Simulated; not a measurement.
Input

```yaml
crystal:
  lattice:
    - [3.5637929171, 0.0, 0.0]
    - [-1.7818964586, 3.0863352, 0.0]
    - [0.0, 0.0, 11.8872793736]
  atoms:
    - { symbol: Pr, position: [1.0, 0.0, 0.0], spin: 2.405 }
    - { symbol: Pr, position: [1.0, 0.0, 0.5], spin: 2.405 }
    - { symbol: Pr, position: [0.3333333333, 0.6666666667, 0.75], spin: -2.616 }
    - { symbol: Pr, position: [0.6666666667, 0.3333333333, 0.25], spin: -2.616 }
hamiltonian:
  xc: r2scan
  pseudopotentials:
    kind: paw
    paw:
      Pr: "pseudopotentials/Pr.paw"
basis:
  ecutwfc: 500
  fft_grid_basis: typed
kpoints:
  mp_grid: { grid: [13, 13, 4], shift: [0, 0, 0] }
magnetization:
  spin_polarized: true
scf:
  occupations: { method: fermi_dirac, width: 0.05 }
output:
  stress: true
```

Output

```
band count auto-derived: 59 (N_el = 52.0; filled up to band 26; 38 by the electrons, moments and atoms)
Engine: dft, aarch64-unknown-linux-gnu
Pseudopotentials: kind: paw
Pseudopotential: Pr, paw, valence charge 13, recommended cutoff 500 eV (meta_gga) 
Functional definition: r2SCAN
  parameter k0 = 0.174
  parameter k1 = 0.065
  parameter a1 = 4.9479
  exchange = r2scan_x(k0 = k0, k1 = k1, a1 = a1)
  correlation = r2scan_c
Crystal: 4 atoms, lattice volume = 130.749 Å³
Basis set: ecut = 500 eV, 3379 PW (Γ), exchange–correlation on 108×108×360 points (64 copies of the dense FFT grid, shifted against one another)
Bands: 59, of which v1, the nominal top of the filled ones, is band 26 counted from 1 (25 counted from 0)
Symmetry: 24 space group operations
Space group: P63/mmc (ITA 194), of the structure as read, at distance tolerance 5.1e-5 Å
Magnetic group: BNS 194.263 (UNI 1493), of the structure as read, at distance tolerance 5.1e-5 Å
k-points: 63 of 676
Non-local potential: Pr, projectors of the file, l = 0: 3, l = 1: 2, l = 2: 2, l = 3: 3
PAW form: soft (Blöchl's): semilocal exchange-correlation on the pseudo side does not see the compensation charge
PAW frozen core: Pr, regenerated for the run's functional (the file was generated under x = pbe(κ = 0.804, μ = 0.2195149727645171), c = pbe(β = 0.06672455060314922))
PAW one-centre angular grid: Pr, 2702 points (default); XC on 160 Gauss nodes
Initial density: superposition of atomic densities (chi_scale 0.1, normalization cell)
Starting moments: Σ|m| = 10.042 μB on 4 of 4 sites
Initial wavefunctions: pseudopotential atomic-orbital guess
Functional: x = r2scan, c = r2scan; τ floored in thin density (d = 2e-4 eV/Å³)
iter 1 solved again at ethr=2.13e-3 eV; its pass at ethr=3.10e-3 eV (dr2=1.11e0 eV) is discarded
SCF iter   1: F=—  HF=-27788.676290 eV  |F-HF|=—  |Δ(HF+E_count)|=         —  Δρ=3.27e-2 (↑3.27e-2 ↓3.24e-2)  dr2=1.14e0  dr2_τ=1.17e-2  dr2_m=1.01e0  M=-0.302 μB ∫|m|=9.108 μB  β_m=0.97  ethr=2.13e-3  ⟨swp⟩=2.1  Hψ=32572  notcnv=0
Mixer restart at iter 1: flushing history
spin=Collinear: Kerker preconditioning applied to the charge; magnetization (m = ρ↑ − ρ↓) channel mixes plain (no charge-response kernel on spin).
...
SCF iter  32: F=—  HF=-27794.280297 eV  |F-HF|=—  |Δ(HF+E_count)|=   2.54e-3  Δρ=1.35e-3 (↑1.35e-3 ↓1.30e-3)  dr2=4.84e-3  dr2_τ=4.69e-5  dr2_m=1.58e-4  M=-0.362 μB ∫|m|=10.371 μB  β_m=1.00  ethr=3.12e-5  ⟨swp⟩=2.2  Hψ=12100  notcnv=0  defer=1915  κ⁻¹=1.0e0(r=1)
SCF iter  33: F=—  HF=-27794.281154 eV  |F-HF|=—  |Δ(HF+E_count)|=   8.57e-4  Δρ=8.21e-4 (↑8.21e-4 ↓7.02e-4)  dr2=1.23e-3  dr2_τ=1.58e-5  dr2_m=8.39e-5  M=-0.355 μB ∫|m|=10.345 μB  β_m=1.00  ethr=9.31e-6  ⟨swp⟩=2.2  Hψ=11827  notcnv=0  defer=1932  κ⁻¹=1.1e-1(r=2)
SCF iter  34: F=—  HF=-27794.282104 eV  |F-HF|=—  |Δ(HF+E_count)|=         —  Δρ=4.17e-4 (↑3.98e-4 ↓4.17e-4)  dr2=4.70e-4  dr2_τ=2.15e-6  dr2_m=1.24e-5  M=-0.350 μB ∫|m|=10.325 μB  ethr=2.37e-6  ⟨swp⟩=2.0  Hψ=11824  notcnv=0  defer=1928
Mixer restart at iter 34: flushing history
SCF iter  35: F=—  HF=-27794.305539 eV  |F-HF|=—  |Δ(HF+E_count)|=         —  Δρ=1.22e-5 (↑1.22e-5 ↓9.67e-6)  dr2=4.75e-7  dr2_τ=1.16e-9  dr2_m=1.94e-8  M=-0.284 μB ∫|m|=10.389 μB  β_m=1.00  ethr=9.59e-10  ⟨swp⟩=3.0  Hψ=17753  notcnv=0  defer=618
SCF iter  36: F=—  HF=-27794.305539 eV  |F-HF|=—  |Δ(HF+E_count)|=   2.60e-7  Δρ=9.28e-6 (↑9.28e-6 ↓7.52e-6)  dr2=3.19e-7  dr2_τ=7.64e-10  dr2_m=5.64e-9  M=-0.284 μB ∫|m|=10.389 μB  β_m=1.00  ethr=9.13e-10  ⟨swp⟩=1.6  Hψ=8818  notcnv=0  defer=611  κ⁻¹=1.0e0(r=1)
SCF iter  37: F=—  HF=-27794.305540 eV  |F-HF|=—  |Δ(HF+E_count)|=   4.67e-7  Δρ=5.34e-6 (↑5.15e-6 ↓5.34e-6)  dr2=1.37e-7  dr2_τ=3.63e-10  dr2_m=4.26e-9  M=-0.284 μB ∫|m|=10.389 μB  β_m=1.00  ethr=6.13e-10  ⟨swp⟩=2.1  Hψ=10742  notcnv=0  defer=613  κ⁻¹=3.1e-1(r=2)
SCF iter  38: F=—  HF=-27794.305540 eV  |F-HF|=—  |Δ(HF+E_count)|=   1.83e-7  Δρ=2.07e-6 (↑2.07e-6 ↓2.06e-6)  dr2=1.98e-8  dr2_τ=1.60e-10  dr2_m=8.75e-10  M=-0.284 μB ∫|m|=10.389 μB  β_m=1.00  ethr=2.63e-10  ⟨swp⟩=2.6  Hψ=11241  notcnv=0  defer=618  κ⁻¹=3.3e-2(r=3)
SCF iter  39: F=—  HF=-27794.305540 eV  |F-HF|=—  |Δ(HF+E_count)|=   6.33e-9  Δρ=1.49e-6 (↑1.33e-6 ↓1.49e-6)  dr2=7.93e-9  dr2_τ=5.21e-11  dr2_m=4.14e-10  M=-0.284 μB ∫|m|=10.389 μB  β_m=1.00  ethr=3.81e-11  ⟨swp⟩=2.1  Hψ=10089  notcnv=0  defer=619  κ⁻¹=1.0e-2(r=4)
SCF iter  40: F=—  HF=-27794.305540 eV  |F-HF|=—  |Δ(HF+E_count)|=   1.45e-8  Δρ=5.89e-6 (↑4.94e-6 ↓5.89e-6)  dr2=1.22e-7  dr2_τ=1.60e-10  dr2_m=1.65e-8  M=-0.283 μB ∫|m|=10.389 μB  β_m=1.00  ethr=1.53e-11  ⟨swp⟩=2.2  Hψ=10831  notcnv=0  defer=619  κ⁻¹=4.2e-3(r=5)
SCF iter  41: F=-27794.305540 eV  HF=-27794.305540 eV  |F-HF|=4.04e-8  |Δ(HF+E_count)|=   1.67e-9  Δρ=4.04e-6 (↑4.04e-6 ↓2.35e-6)  dr2=4.29e-8  dr2_τ=4.30e-11  dr2_m=5.99e-9  M=-0.284 μB ∫|m|=10.389 μB  ethr=1.53e-11  ⟨swp⟩=1.8  Hψ=17843  notcnv=0
SCF 1 converged in 41 iterations: F = -27794.305540 eV  dr2 = 4.29e-8
Symmetry: 4 space group operations
k-points: 147 of 676 (time reversal used)
Initial density: read from a saved state, or passed on in memory by an earlier SCF of this step, an earlier step, the calling program or the single point that the run made first
Starting moments: Σ|m| = 10.042 μB on 4 of 4 sites; this step starts from the density that it was given
Initial wavefunctions: those read from a saved state, or passed on in memory by an earlier step or the calling program
iter 1 solved again at ethr=8.23e-11 eV; its pass at ethr=1.92e-6 eV (dr2=4.28e-8 eV) is discarded
SCF iter   1: F=—  HF=-27794.305540 eV  |F-HF|=—  |Δ(HF+E_count)|=         —  Δρ=4.04e-6 (↑4.04e-6 ↓2.35e-6)  dr2=4.28e-8  dr2_τ=4.26e-11  dr2_m=5.99e-9  M=-0.284 μB ∫|m|=10.389 μB  ethr=8.23e-11  ⟨swp⟩=1.0  Hψ=69443  notcnv=0
spin=Collinear: Kerker preconditioning applied to the charge; magnetization (m = ρ↑ − ρ↓) channel mixes plain (no charge-response kernel on spin).
SCF iter   2: F=—  HF=-27794.314430 eV  |F-HF|=—  |Δ(HF+E_count)|=   8.89e-3  Δρ=1.23e-3 (↑1.23e-3 ↓1.06e-3)  dr2=3.96e-3  dr2_τ=2.54e-5  dr2_m=6.50e-4  M=-0.340 μB ∫|m|=10.397 μB  ethr=1.92e-6  ⟨swp⟩=1.1  Hψ=68234  notcnv=0
SCF iter   3: F=—  HF=-27794.319859 eV  |F-HF|=—  |Δ(HF+E_count)|=   5.43e-3  Δρ=8.25e-4 (↑5.32e-4 ↓8.25e-4)  dr2=2.29e-3  dr2_τ=4.32e-6  dr2_m=2.72e-4  M=-0.399 μB ∫|m|=10.494 μB  ethr=1.92e-6  ⟨swp⟩=1.0  Hψ=48601  notcnv=0
SCF iter   4: F=—  HF=-27794.320729 eV  |F-HF|=—  |Δ(HF+E_count)|=   8.70e-4  Δρ=1.36e-4 (↑1.02e-4 ↓1.36e-4)  dr2=8.29e-5  dr2_τ=7.54e-7  dr2_m=7.83e-6  M=-0.419 μB ∫|m|=10.516 μB  ethr=1.92e-6  ⟨swp⟩=1.0  Hψ=47882  notcnv=0
```

The run was cut off at its time limit.

The f occupation was not exhaustively searched.
